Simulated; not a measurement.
Lattice constant a (Å) of 28 elemental solids other than molecular ones, computed with r²SCAN (PAW) and with HSE06 (PAW). The set holds measured phases with no doubt noted on the run or the magnetic state but for the caveats below. 54 more of the class have both values but aren't in it, for one of these reasons: built or high-temperature cells, doubts on the run or the magnetic state, unlike cells, values of zero, layered or molecular crystals, cells that aren't cubic. Solids without a value at one level (not run, failed, or a magnetic order lost), or held back for tests, aren't counted.

All rows, in order of the shift (worked out from unrounded values):

| solid | r²SCAN | HSE06 | shift (%) |
|---|---|---|---|
| bcc V | 2.982 | 2.962 | -0.67 |
| fcc Rh | 3.800 | 3.779 | -0.55 |
| fcc Ir | 3.844 | 3.825 | -0.51 |
| bcc Mo | 3.151 | 3.136 | -0.46 |
| bcc Cs | 6.273 | 6.247 | -0.42 |
| diamond | 3.560 | 3.546 | -0.41 |
| bcc Li | 3.477 | 3.463 | -0.41 |
| fcc Pt | 3.940 | 3.926 | -0.37 |
| bcc Rb | 5.747 | 5.728 | -0.33 |
| bcc K | 5.348 | 5.331 | -0.32 |
| bcc Nb | 3.303 | 3.296 | -0.22 |
| bcc W | 3.169 | 3.163 | -0.18 |
| grey tin (α-Sn) | 6.566 | 6.556 | -0.15 |
| diamond-structure Si | 5.444 | 5.440 | -0.09 |
| fcc Pd | 3.908 | 3.909 | +0.02 |
| bcc Ta | 3.305 | 3.306 | +0.04 |
| fcc Au | 4.125 | 4.126 | +0.04 |
| bcc Na | 4.223 | 4.225 | +0.05 |
| fcc Pb | 4.994 | 4.998 | +0.09 |
| diamond-structure Ge | 5.675 | 5.685 | +0.18 |
| fcc Sr | 6.101 | 6.119 | +0.29 |
| fcc Ca | 5.568 | 5.591 | +0.41 |
| fcc Al | 3.992 | 4.019 | +0.68 |
| fcc Ag | 4.104 | 4.140 | +0.88 |
| fcc Ni | 3.478 | 3.511 | +0.95 |
| bcc Ba | 5.070 | 5.123 | +1.04 |
| fcc Cu | 3.577 | 3.633 | +1.57 |
| bcc Fe | 2.866 | 2.912 | +1.59 |

The shift from r²SCAN to HSE06 has a median of -0.03 %, and eight in ten lie between -0.48 % and +0.97 %; HSE06 is the larger in 14 of 28.

The program's runs of these crystals have no spin polarisation, but for bcc Fe, fcc Ni. A magnetic state wasn't tried for fcc Pd, bcc V, fcc Pt, fcc Rh with meta-GGA or hybrid levels, which favour moments.

Density-functional runs with spin start from parallel moments for bcc Fe, parallel moments for fcc Ni.

Spin–orbit coupling is left out, also for the solids with elements from indium on (bcc Ta, fcc Pt, bcc Ba, grey tin (α-Sn), bcc W, fcc Ir, bcc Cs, fcc Pb, fcc Au); its size isn't shown.

The program's density-functional and Hartree–Fock values are scalar-relativistic unless marked +SOC, with PAW data made under PBE.
